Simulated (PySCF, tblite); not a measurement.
# C2H5N: protonation, NMR shifts, electronic excitations

Wanted: protonation, NMR shifts, electronic excitations for C2H5N (`C=NC`).

Programs: tblite 0.8.0 and PySCF 2.14.0, with routines of our own; each step states its level. All values are computed. Atoms count from 0.

## 1. The system as given

8 atoms, charge 0, multiplicity 1; geometry from: start built from the parent or by distance geometry.

## 2. Relaxing the molecule with GFN2-xTB

The job: settings as JSON, then the geometry in Å.

```
{"job": {"kind": "relax", "xc": "GFN2-xTB", "basis": "xTB"}, "charge": 0, "multiplicity": 1}
C      1.260800    -0.158900     0.325900
N      0.094700    -0.735600     0.232600
C     -0.987400     0.047900    -0.187700
H      2.070900    -0.771300     0.653600
H      1.390100     0.885200     0.091100
H     -0.708500     1.118100    -0.232100
H     -1.214400    -0.285200    -1.231700
H     -1.888100    -0.081400     0.454600
```

The run is started by

```console
$ OMP_NUM_THREADS=1 python redox_run.py task.json out
```

One launch serves the whole session: the jobs run in the order shown.

The log of the run:

```text
step      E/eV     max force
  0    -264.07207    3.682
  1    -264.11242    4.189
  2    -264.20893    0.560
  3    -264.21742    0.338
  4    -264.22946    0.328
  5    -264.23216    0.247
  6    -264.23569    0.161
  7    -264.23768    0.203
  8    -264.24026    0.173
  9    -264.24216    0.134
 10    -264.24399    0.145
 11    -264.24556    0.158
 12    -264.24692    0.118
 13    -264.24775    0.088
 14    -264.24813    0.062
 15    -264.24835    0.039
 16    -264.24856    0.048
 17    -264.24874    0.045
 18    -264.24888    0.044
 19    -264.24904    0.044
 20    -264.24931    0.076
 21    -264.24981    0.109
 22    -264.25061    0.118
 23    -264.25148    0.087
 24    -264.25206    0.075
 25    -264.25249    0.060
 26    -264.25275    0.048
 27    -264.25290    0.038
 28    -264.25298    0.029
 29    -264.25303    0.025
 30    -264.25307    0.021
 31    -264.25310    0.014
 32    -264.25312    0.013
 33    -264.25315    0.012
 34    -264.25317    0.014
 35    -264.25319    0.013
 36    -264.25320    0.009
```

Along the way: (not every step is listed)

| step | energy from step 0 (eV) | largest force (eV/Å) |
| --- | --- | --- |
| 0 | 0.0000 | 3.6823 |
| 1 | -0.0403 | 4.1891 |
| 2 | -0.1369 | 0.5601 |
| 3 | -0.1454 | 0.3382 |
| 4 | -0.1574 | 0.3282 |
| 5 | -0.1601 | 0.2469 |
| 6 | -0.1636 | 0.1613 |
| 7 | -0.1656 | 0.2033 |
| 8 | -0.1682 | 0.1735 |
| 10 | -0.1719 | 0.1446 |
| 12 | -0.1748 | 0.1183 |
| 14 | -0.1761 | 0.0617 |
| 16 | -0.1765 | 0.0480 |
| 18 | -0.1768 | 0.0445 |
| 20 | -0.1772 | 0.0756 |
| 22 | -0.1785 | 0.1184 |
| 24 | -0.1800 | 0.0748 |
| 26 | -0.1807 | 0.0477 |
| 28 | -0.1809 | 0.0291 |
| 30 | -0.1810 | 0.0210 |
| 31 | -0.1810 | 0.0140 |
| 32 | -0.1811 | 0.0126 |
| 33 | -0.1811 | 0.0122 |
| 34 | -0.1811 | 0.0144 |
| 35 | -0.1811 | 0.0135 |
| 36 | -0.1811 | 0.0092 |

Distances of close pairs at the start and the end, largest changes first:

| bond | before (Å) | after (Å) | change (Å) |
| --- | --- | --- | --- |
| C0–N1 | 1.304 | 1.250 | -0.055 |
| C2–H6 | 1.119 | 1.091 | -0.028 |
| N1–C2 | 1.401 | 1.428 | +0.027 |
| C2–H7 | 1.114 | 1.091 | -0.023 |
| C0–H4 | 1.078 | 1.098 | +0.020 |
| C0–H3 | 1.067 | 1.080 | +0.013 |
| C2–H5 | 1.107 | 1.099 | -0.008 |

The end geometry stands in the next job.

## 3. Harmonic vibrations with GFN2-xTB

The job: settings as JSON, then the geometry in Å.

```
{"job": {"kind": "ir", "xc": "GFN2-xTB", "basis": "xTB"}, "charge": 0, "multiplicity": 1}
C      1.247900    -0.174032     0.349839
N      0.138212    -0.714359     0.154500
C     -0.988749     0.066948    -0.243070
H      2.078642    -0.795607     0.649370
H      1.443705     0.900197     0.238443
H     -0.771831     1.139460    -0.346875
H     -1.352705    -0.327171    -1.192679
H     -1.777059    -0.076611     0.496822
```

The log of the run:

```text
mode    cm-1     km/mol
  1     201.9     11.32
  2     451.4      7.93
  3     668.8      0.79
  4     985.7      9.05
  5    1012.3     21.56
  6    1064.6      2.88
  7    1095.3      0.05
  8    1206.1     19.40
  9    1388.2      0.03
 10    1421.6      6.04
 11    1456.2      3.08
 12    1471.4     13.49
 13    1763.2     26.46
 14    2852.2     96.61
 15    2882.4    105.37
 16    2989.9     18.32
 17    3005.4     18.44
 18    3077.9     30.64
ZPE 173.426  H(298)-E 186.278  G(298)-E 108.338 kJ/mol  S 261.41 J/(mol K)
```

Which atoms move in the most intense modes:

| cm⁻¹ | km/mol | atoms |
| --- | --- | --- |
| 1012 | 21.6 | C2 43 %, N1 19 %, H3 12 %, C0 12 % |
| 1206 | 19.4 | N1 28 %, H5 14 %, H4 13 %, H3 13 % |
| 1763 | 26.5 | C0 48 %, N1 48 % |
| 2852 | 96.6 | H4 91 % |
| 2882 | 105.4 | H5 91 % |
| 2990 | 18.3 | H6 47 %, H7 45 % |
| 3005 | 18.4 | H7 49 %, H6 47 % |
| 3078 | 30.6 | H3 93 % |

## 4. Optimising the geometry at PBE0-D3(BJ)/def2-SVP

Settings changed since step 3:

```diff
@@ -1,2 +1,2 @@
-{"job": {"kind": "ir", "xc": "GFN2-xTB", "basis": "xTB"}, "charge": 0, "multiplicity": 1}
+{"job": {"xc": "PBE0", "basis": "def2-SVP", "d3": "d3bj", "grid": 1, "kind": "geom"}, "charge": 0, "multiplicity": 1}
 C      1.247900    -0.174032     0.349839
```

The log of the run:

```text
step   0  E = -133.67804916  max force = 0.012487
step   1  E = -133.67920029  max force = 0.002107
step   2  E = -133.67921071  max force = 0.000101
optimisation converged
```

Wall time 6 s (1 thread of Arm Neoverse N1, shared host).

Relaxation path:

| step | energy from step 0 (eV) | largest force component (eV/Å) |
| --- | --- | --- |
| 0 | 0.0000 | 0.6421 |
| 1 | -0.0313 | 0.1083 |
| 2 | -0.0316 | 0.0052 |

Close pairs (by a distance rule), those that changed most:

| bond | before (Å) | after (Å) | change (Å) |
| --- | --- | --- | --- |
| C0–H3 | 1.080 | 1.100 | +0.020 |
| C0–H4 | 1.098 | 1.110 | +0.013 |
| C0–N1 | 1.250 | 1.261 | +0.012 |
| C2–H7 | 1.091 | 1.102 | +0.012 |
| C2–H6 | 1.091 | 1.102 | +0.011 |
| C2–H5 | 1.099 | 1.109 | +0.010 |
| N1–C2 | 1.428 | 1.435 | +0.007 |

The next job starts from the end point, and lists it.

| at the end point | value |
| --- | --- |
| point group (found at 0.08 Å tolerance) | Cs |
| rotational constants (GHz, main isotopes) | 53.942, 10.685, 9.439 |
| dipole moment (D) | 1.42 |

## 5. Harmonic vibrations (C2H5N): PBE0-D3(BJ)/def2-SVP

The job: settings as JSON, then the geometry in Å.

```
{"job": {"xc": "PBE0", "basis": "def2-SVP", "d3": "d3bj", "grid": 2, "kind": "hessian"}, "charge": 0, "multiplicity": 1}
C      1.247922    -0.191296     0.354563
N      0.133449    -0.747657     0.157043
C     -0.979061     0.065685    -0.242335
H      2.112455    -0.798447     0.661248
H      1.417475     0.899696     0.235710
H     -0.743186     1.144838    -0.344164
H     -1.373214    -0.303156    -1.203243
H     -1.796016    -0.051001     0.488256
```

The log of the run:

```text
coarse grid: 6336 points
cycle   1  E = -133.6452054109  dE =  1.431e-01  |g| = 2.533e-01  |ddm| = 2.686e+00
cycle   2  E = -133.6238900426  dE =  2.132e-02  |g| = 4.028e-01  |ddm| = 6.762e-01
cycle   3  E = -133.6622940486  dE = -3.840e-02  |g| = 6.247e-02  |ddm| = 3.987e-01
cycle   4  E = -133.6631310997  dE = -8.371e-04  |g| = 1.835e-02  |ddm| = 6.130e-02
cycle   5  E = -133.6632124242  dE = -8.132e-05  |g| = 2.575e-03  |ddm| = 1.678e-02
cycle   6  E = -133.6632139290  dE = -1.505e-06  |g| = 4.973e-04  |ddm| = 3.014e-03
final grid: 60272 points
cycle   7  E = -133.6792120318  dE = -9.949e-06  |g| = 5.002e-03  |ddm| = 1.257e-02
cycle   8  E = -133.6792104045  dE =  1.627e-06  |g| = 5.690e-03  |ddm| = 1.060e-02
cycle   9  E = -133.6792184276  dE = -8.023e-06  |g| = 1.343e-03  |ddm| = 5.928e-03
cycle  10  E = -133.6792188461  dE = -4.185e-07  |g| = 9.700e-05  |ddm| = 1.016e-03
cycle  11  E = -133.6792188477  dE = -1.590e-09  |g| = 3.785e-05  |ddm| = 9.434e-05
cycle  12  E = -133.6792188481  dE = -3.459e-10  |g| = 8.643e-06  |ddm| = 4.070e-05
cycle  13  E = -133.6792188481  dE = -1.825e-11  |g| = 8.112e-07  |ddm| = 7.425e-06
converged SCF energy = -133.6792188481

mode    cm-1
  1     227.0
  2     463.8
  3     700.9
  4    1019.1
  5    1061.4
  6    1120.1
  7    1134.5
  8    1232.9
  9    1414.0
 10    1450.2
 11    1455.3
 12    1488.2
 13    1798.0
 14    2988.5
 15    3002.8
 16    3106.8
 17    3133.6
 18    3161.0
ZPE 179.189  H(298)-E 191.816  G(298)-E 114.253 kJ/mol  S 260.15 J/(mol K)
```

It took 57 s on 1 thread of Arm Neoverse N1, shared host; peak memory 1 GiB.

Zero-point energy 179.19 kJ/mol (xTB gave 173.43).

## 6. Single point (C₂H₅N): wB97X-D3(BJ)/def2-TZVP

Geometry: PBE0-D3(BJ)/def2-SVP.

Settings changed since step 5:

```diff
@@ -1,2 +1,2 @@
-{"job": {"xc": "PBE0", "basis": "def2-SVP", "d3": "d3bj", "grid": 2, "kind": "hessian"}, "charge": 0, "multiplicity": 1}
+{"job": {"kind": "sp", "xc": "wB97X", "basis": "def2-TZVP", "d3": "d3bj", "grid": 2}, "charge": 0, "multiplicity": 1}
 C      1.247922    -0.191296     0.354563
```

The log of the run:

```text
coarse grid: 6336 points
cycle   1  E = -134.0366514474  dE =  2.188e-01  |g| = 2.860e-01  |ddm| = 1.863e+00
cycle   2  E = -134.0397442689  dE = -3.093e-03  |g| = 3.134e-01  |ddm| = 3.481e-01
cycle   3  E = -134.0588895832  dE = -1.915e-02  |g| = 3.025e-02  |ddm| = 1.710e-01
cycle   4  E = -134.0591689572  dE = -2.794e-04  |g| = 9.242e-03  |ddm| = 3.863e-02
cycle   5  E = -134.0591986460  dE = -2.969e-05  |g| = 3.122e-03  |ddm| = 1.608e-02
cycle   6  E = -134.0592020542  dE = -3.408e-06  |g| = 1.097e-03  |ddm| = 5.413e-03
final grid: 60272 points
cycle   7  E = -134.0489764129  dE = -2.222e-05  |g| = 1.695e-03  |ddm| = 1.854e-02
cycle   8  E = -134.0489769935  dE = -5.807e-07  |g| = 9.230e-04  |ddm| = 2.319e-03
cycle   9  E = -134.0489771696  dE = -1.761e-07  |g| = 2.412e-04  |ddm| = 6.623e-04
cycle  10  E = -134.0489771827  dE = -1.306e-08  |g| = 1.572e-04  |ddm| = 3.078e-04
cycle  11  E = -134.0489771879  dE = -5.267e-09  |g| = 1.833e-05  |ddm| = 1.298e-04
converged SCF energy = -134.0489771879
```

It took 4.4 s on 1 thread of Arm Neoverse N1, shared host; peak memory 0.5 GiB.

## 7. Relaxing the molecule with GFN2-xTB

This step treats C2H6N+, `C=[NH+]C`.

The job: settings as JSON, then the geometry in Å.

```
{"job": {"kind": "relax", "xc": "GFN2-xTB", "basis": "xTB"}, "charge": 1, "multiplicity": 1}
C      1.264200    -0.197400     0.349300
N      0.122700    -0.739000     0.134000
C     -0.961600     0.058100    -0.239100
H      2.110000    -0.783800     0.640600
H      1.414300     0.895900     0.247000
H     -0.754200     1.143100    -0.352900
H     -1.372800    -0.297300    -1.214200
H     -1.784600    -0.042000     0.493300
H     -0.277000    -1.090100     1.046300
```

The log of the run:

```text
step      E/eV     max force
  0    -264.94374    3.344
  1    -265.24246    2.568
  2    -265.65357    2.165
  3    -265.95586    2.389
  4    -266.12506    1.335
  5    -266.24614    0.867
  6    -266.31966    0.993
  7    -266.37467    0.981
  8    -266.40750    0.373
  9    -266.41953    0.259
 10    -266.42636    0.296
 11    -266.43448    0.233
 12    -266.43708    0.137
 13    -266.43839    0.101
 14    -266.43946    0.115
 15    -266.44107    0.134
 16    -266.44269    0.126
 17    -266.44390    0.104
 18    -266.44465    0.083
 19    -266.44531    0.083
 20    -266.44593    0.076
 21    -266.44631    0.045
 22    -266.44650    0.043
 23    -266.44667    0.047
 24    -266.44696    0.066
 25    -266.44738    0.080
 26    -266.44788    0.063
 27    -266.44837    0.081
 28    -266.44890    0.092
 29    -266.44965    0.112
 30    -266.45083    0.134
 31    -266.45219    0.108
 32    -266.45315    0.100
 33    -266.45400    0.092
 34    -266.45473    0.082
 35    -266.45512    0.053
 36    -266.45531    0.044
 37    -266.45543    0.031
 38    -266.45551    0.047
 39    -266.45556    0.030
 40    -266.45559    0.012
 41    -266.45560    0.010
 42    -266.45561    0.010
 43    -266.45561    0.009
```

The steps of the relaxation: (not every step is listed)

| step | energy from step 0 (eV) | largest force (eV/Å) |
| --- | --- | --- |
| 0 | 0.0000 | 3.3444 |
| 1 | -0.2987 | 2.5681 |
| 2 | -0.7098 | 2.1649 |
| 3 | -1.0121 | 2.3893 |
| 4 | -1.1813 | 1.3349 |
| 5 | -1.3024 | 0.8671 |
| 6 | -1.3759 | 0.9928 |
| 7 | -1.4309 | 0.9812 |
| 8 | -1.4638 | 0.3733 |
| 11 | -1.4907 | 0.2326 |
| 14 | -1.4957 | 0.1148 |
| 17 | -1.5002 | 0.1038 |
| 20 | -1.5022 | 0.0761 |
| 23 | -1.5029 | 0.0472 |
| 26 | -1.5041 | 0.0631 |
| 29 | -1.5059 | 0.1118 |
| 32 | -1.5094 | 0.0998 |
| 35 | -1.5114 | 0.0530 |
| 38 | -1.5118 | 0.0468 |
| 39 | -1.5118 | 0.0300 |
| 40 | -1.5118 | 0.0121 |
| 41 | -1.5119 | 0.0099 |
| 42 | -1.5119 | 0.0100 |
| 43 | -1.5119 | 0.0086 |

Distances of close pairs at the start and the end, largest changes first:

| bond | before (Å) | after (Å) | change (Å) |
| --- | --- | --- | --- |
| N1–C2 | 1.397 | 1.428 | +0.031 |
| N1–H8 | 1.056 | 1.025 | -0.031 |
| C2–H6 | 1.116 | 1.093 | -0.024 |
| C0–H4 | 1.108 | 1.085 | -0.023 |
| C2–H5 | 1.110 | 1.089 | -0.022 |
| C0–N1 | 1.282 | 1.264 | -0.018 |
| C2–H7 | 1.106 | 1.093 | -0.014 |
| C0–H3 | 1.070 | 1.083 | +0.013 |

The final coordinates are the input of the step that follows.

## 8. Harmonic vibrations with GFN2-xTB

The job: settings as JSON, then the geometry in Å.

```
{"job": {"kind": "ir", "xc": "GFN2-xTB", "basis": "xTB"}, "charge": 1, "multiplicity": 1}
C      1.270644    -0.128397     0.430486
N      0.091649    -0.571793     0.323153
C     -1.033168     0.130331    -0.206489
H      2.065359    -0.735191     0.846038
H      1.513793     0.878075     0.106199
H     -0.762817     1.136296    -0.522933
H     -1.444544    -0.421284    -1.055402
H     -1.821282     0.184485     0.548474
H     -0.118735    -1.525138     0.634737
```

The log of the run:

```text
mode    cm-1     km/mol
  1     188.5      1.67
  2     460.4      1.32
  3     580.9     26.48
  4     936.8     12.64
  5     976.5      3.66
  6    1015.9     44.63
  7    1025.3    101.88
  8    1073.6      0.70
  9    1188.7      6.21
 10    1316.6     15.05
 11    1352.9      8.17
 12    1377.9     78.39
 13    1400.0     44.63
 14    1426.7     34.07
 15    1714.9      4.49
 16    2994.6     13.68
 17    3015.4     22.79
 18    3042.4     29.49
 19    3060.5      0.15
 20    3081.3     22.58
 21    3244.1     61.89
ZPE 206.200  H(298)-E 219.395  G(298)-E 140.512 kJ/mol  S 264.57 J/(mol K)
```

The strongest bands and the atoms that carry them (share of the mass-weighted mode):

| cm⁻¹ | km/mol | atoms |
| --- | --- | --- |
| 581 | 26.5 | H3 37 %, H4 21 %, N1 18 % |
| 1016 | 44.6 | C2 26 %, H6 15 %, H7 15 %, H5 13 % |
| 1025 | 101.9 | H4 51 %, H8 22 %, C0 13 % |
| 1378 | 78.4 | H6 40 %, H7 40 %, C2 11 % |
| 1400 | 44.6 | H5 53 %, H6 21 %, H7 21 % |
| 1427 | 34.1 | H5 35 %, H7 25 %, H6 25 % |
| 3042 | 29.5 | H4 68 %, H3 25 % |
| 3244 | 61.9 | H8 93 % |

## 9. Optimising the geometry at PBE0-D3(BJ)/def2-SVP

This step treats C2H6N+, `C=[NH+]C`.

Settings changed since step 8:

```diff
@@ -1,2 +1,2 @@
-{"job": {"kind": "ir", "xc": "GFN2-xTB", "basis": "xTB"}, "charge": 1, "multiplicity": 1}
+{"job": {"xc": "PBE0", "basis": "def2-SVP", "d3": "d3bj", "grid": 1, "kind": "geom"}, "charge": 1, "multiplicity": 1}
 C      1.270644    -0.128397     0.430486
```

The log of the run:

```text
step   0  E = -134.03833937  max force = 0.014169
step   1  E = -134.03962794  max force = 0.002086
step   2  E = -134.03964061  max force = 0.000218
optimisation converged
```

It took 6.5 s on 1 thread of Arm Neoverse N1, shared host.

The steps of the relaxation:

| step | energy from step 0 (eV) | largest force component (eV/Å) |
| --- | --- | --- |
| 0 | 0.0000 | 0.7286 |
| 1 | -0.0351 | 0.1073 |
| 2 | -0.0354 | 0.0112 |

Close pairs (by a distance rule), those that changed most:

| bond | before (Å) | after (Å) | change (Å) |
| --- | --- | --- | --- |
| N1–C2 | 1.428 | 1.456 | +0.028 |
| C0–H3 | 1.083 | 1.095 | +0.013 |
| C0–H4 | 1.085 | 1.096 | +0.011 |
| C0–N1 | 1.264 | 1.274 | +0.010 |
| C2–H5 | 1.089 | 1.096 | +0.008 |
| C2–H6 | 1.093 | 1.100 | +0.007 |
| C2–H7 | 1.093 | 1.100 | +0.007 |
| N1–H8 | 1.025 | 1.026 | +0.001 |

The end geometry stands in the next job.

| at the end point | value |
| --- | --- |
| point group (found at 0.08 Å tolerance) | Cs |
| rotational constants (GHz, main isotopes) | 48.097, 9.836, 8.615 |

## 10. Harmonic vibrations (C2H6N+): PBE0-D3(BJ)/def2-SVP

The job: settings as JSON, then the geometry in Å.

```
{"job": {"xc": "PBE0", "basis": "def2-SVP", "d3": "d3bj", "grid": 2, "kind": "hessian"}, "charge": 1, "multiplicity": 1}
C      1.283530    -0.124195     0.426162
N      0.094609    -0.570797     0.327124
C     -1.060198     0.134162    -0.210758
H      2.069194    -0.758791     0.850478
H      1.513011     0.892543     0.086294
H     -0.766196     1.142074    -0.526709
H     -1.454192    -0.433068    -1.066560
H     -1.835038     0.189972     0.567535
H     -0.083426    -1.526301     0.655048
```

The log of the run:

```text
coarse grid: 6960 points
cycle   1  E = -134.0092792443  dE =  4.585e-01  |g| = 2.263e-01  |ddm| = 2.729e+00
cycle   2  E = -134.0110228367  dE = -1.744e-03  |g| = 2.502e-01  |ddm| = 4.841e-01
cycle   3  E = -134.0243477484  dE = -1.332e-02  |g| = 5.567e-02  |ddm| = 1.855e-01
cycle   4  E = -134.0248398948  dE = -4.921e-04  |g| = 2.824e-02  |ddm| = 5.779e-02
cycle   5  E = -134.0250349690  dE = -1.951e-04  |g| = 3.385e-03  |ddm| = 2.320e-02
cycle   6  E = -134.0250376677  dE = -2.699e-06  |g| = 8.119e-04  |ddm| = 3.415e-03
final grid: 65640 points
cycle   7  E = -134.0396432546  dE = -1.521e-05  |g| = 5.923e-03  |ddm| = 1.449e-02
cycle   8  E = -134.0396423926  dE =  8.620e-07  |g| = 6.387e-03  |ddm| = 9.766e-03
cycle   9  E = -134.0396519222  dE = -9.530e-06  |g| = 1.429e-03  |ddm| = 5.195e-03
cycle  10  E = -134.0396523925  dE = -4.703e-07  |g| = 1.276e-04  |ddm| = 1.053e-03
cycle  11  E = -134.0396523956  dE = -3.075e-09  |g| = 3.077e-05  |ddm| = 8.821e-05
cycle  12  E = -134.0396523958  dE = -2.008e-10  |g| = 1.134e-05  |ddm| = 2.974e-05
cycle  13  E = -134.0396523958  dE = -2.885e-11  |g| = 1.600e-06  |ddm| = 8.655e-06
converged SCF energy = -134.0396523958

mode    cm-1
  1     194.7
  2     468.0
  3     585.8
  4     954.4
  5    1058.6
  6    1061.4
  7    1122.7
  8    1140.0
  9    1256.8
 10    1418.2
 11    1440.1
 12    1443.4
 13    1452.8
 14    1504.6
 15    1795.7
 16    3080.9
 17    3166.6
 18    3189.5
 19    3223.9
 20    3299.1
 21    3520.9
ZPE 217.588  H(298)-E 230.595  G(298)-E 151.912 kJ/mol  S 263.91 J/(mol K)
```

Wall time 76 s (1 thread of Arm Neoverse N1, shared host); peak memory 1.2 GiB.

Zero-point energy 217.59 kJ/mol (xTB gave 206.20).

## 11. Single point (C₂H₆N+): wB97X-D3(BJ)/def2-TZVP

Geometry: PBE0-D3(BJ)/def2-SVP.

Settings changed since step 10:

```diff
@@ -1,2 +1,2 @@
-{"job": {"xc": "PBE0", "basis": "def2-SVP", "d3": "d3bj", "grid": 2, "kind": "hessian"}, "charge": 1, "multiplicity": 1}
+{"job": {"kind": "sp", "xc": "wB97X", "basis": "def2-TZVP", "d3": "d3bj", "grid": 2}, "charge": 1, "multiplicity": 1}
 C      1.283530    -0.124195     0.426162
```

The log of the run:

```text
coarse grid: 6960 points
cycle   1  E = -134.3814573002  dE =  5.959e-01  |g| = 3.389e-01  |ddm| = 1.879e+00
cycle   2  E = -134.4087112237  dE = -2.725e-02  |g| = 2.306e-01  |ddm| = 3.928e-01
cycle   3  E = -134.4190560353  dE = -1.034e-02  |g| = 5.209e-02  |ddm| = 1.257e-01
cycle   4  E = -134.4194860812  dE = -4.300e-04  |g| = 2.608e-02  |ddm| = 4.565e-02
cycle   5  E = -134.4196273766  dE = -1.413e-04  |g| = 3.052e-03  |ddm| = 1.757e-02
cycle   6  E = -134.4196300250  dE = -2.648e-06  |g| = 8.875e-04  |ddm| = 4.141e-03
final grid: 65640 points
cycle   7  E = -134.4081172147  dE = -2.750e-05  |g| = 2.338e-03  |ddm| = 1.807e-02
cycle   8  E = -134.4081181140  dE = -8.993e-07  |g| = 1.467e-03  |ddm| = 2.059e-03
cycle   9  E = -134.4081185553  dE = -4.413e-07  |g| = 2.844e-04  |ddm| = 8.404e-04
cycle  10  E = -134.4081185736  dE = -1.835e-08  |g| = 2.027e-04  |ddm| = 2.497e-04
cycle  11  E = -134.4081185815  dE = -7.893e-09  |g| = 2.741e-05  |ddm| = 9.770e-05
converged SCF energy = -134.4081185815
```

Run time: 5 s. Hardware: 1 thread of Arm Neoverse N1, shared host; peak memory 0.54 GiB.

## 12. Single point (C2H5N): wB97X-D3(BJ)/def2-TZVP in chloroform

Geometry: PBE0-D3(BJ)/def2-SVP.

The job: settings as JSON, then the geometry in Å.

```
{"job": {"kind": "sp", "xc": "wB97X", "basis": "def2-TZVP", "d3": "d3bj", "grid": 2, "solvent": "chloroform"}, "charge": 0, "multiplicity": 1}
C      1.247922    -0.191296     0.354563
N      0.133449    -0.747657     0.157043
C     -0.979061     0.065685    -0.242335
H      2.112455    -0.798447     0.661248
H      1.417475     0.899696     0.235710
H     -0.743186     1.144838    -0.344164
H     -1.373214    -0.303156    -1.203243
H     -1.796016    -0.051001     0.488256
```

The log of the run:

```text
final grid: 60272 points
cycle   1  E = -134.0528329190  dE = -3.880e-04  |g| = 1.751e-02  |ddm| = 8.917e-02
cycle   2  E = -134.0528513763  dE = -1.846e-05  |g| = 1.847e-02  |ddm| = 3.132e-02
cycle   3  E = -134.0529194303  dE = -6.805e-05  |g| = 1.998e-03  |ddm| = 1.064e-02
cycle   4  E = -134.0529219690  dE = -2.539e-06  |g| = 6.537e-04  |ddm| = 8.716e-03
cycle   5  E = -134.0529222213  dE = -2.523e-07  |g| = 2.033e-04  |ddm| = 2.872e-03
cycle   6  E = -134.0529222371  dE = -1.582e-08  |g| = 5.263e-05  |ddm| = 5.245e-04
cycle   7  E = -134.0529222388  dE = -1.671e-09  |g| = 1.734e-05  |ddm| = 2.228e-04
converged SCF energy = -134.0529222388
```

It took 4.3 s on 1 thread of Arm Neoverse N1, shared host; peak memory 0.53 GiB.

## 13. Single point (C2H6N+): wB97X-D3(BJ)/def2-TZVP in chloroform

Geometry: PBE0-D3(BJ)/def2-SVP.

The job: settings as JSON, then the geometry in Å.

```
{"job": {"kind": "sp", "xc": "wB97X", "basis": "def2-TZVP", "d3": "d3bj", "grid": 2, "solvent": "chloroform"}, "charge": 1, "multiplicity": 1}
C      1.283530    -0.124195     0.426162
N      0.094609    -0.570797     0.327124
C     -1.060198     0.134162    -0.210758
H      2.069194    -0.758791     0.850478
H      1.513011     0.892543     0.086294
H     -0.766196     1.142074    -0.526709
H     -1.454192    -0.433068    -1.066560
H     -1.835038     0.189972     0.567535
H     -0.083426    -1.526301     0.655048
```

The log of the run:

```text
final grid: 65640 points
cycle   1  E = -134.4913668629  dE = -3.357e-04  |g| = 8.621e-03  |ddm| = 7.099e-02
cycle   2  E = -134.4913841145  dE = -1.725e-05  |g| = 7.410e-03  |ddm| = 1.727e-02
cycle   3  E = -134.4913945598  dE = -1.045e-05  |g| = 1.445e-03  |ddm| = 4.129e-03
cycle   4  E = -134.4913954371  dE = -8.773e-07  |g| = 3.440e-04  |ddm| = 3.225e-03
cycle   5  E = -134.4913954804  dE = -4.333e-08  |g| = 9.369e-05  |ddm| = 5.960e-04
cycle   6  E = -134.4913954837  dE = -3.228e-09  |g| = 2.563e-05  |ddm| = 1.295e-04
converged SCF energy = -134.4913954837
```

Run time: 4.8 s. Hardware: 1 thread of Arm Neoverse N1, shared host; peak memory 0.57 GiB.

(Continued in part 2 of 2.)
